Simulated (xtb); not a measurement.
Input for xtb:
```
$ xtb mol.xyz --gfn 0 --chrg 1 --uhf 1 --json

# file mol.xyz
2

N     -0.00000000    -0.00000000    -0.53416778
N      0.00000000     0.00000000     0.53416778
```

Problem. Predict the total energy that GFN0-xTB run with xtb 6.7.1 returns for this input.

Solution. -3.7643 Eh
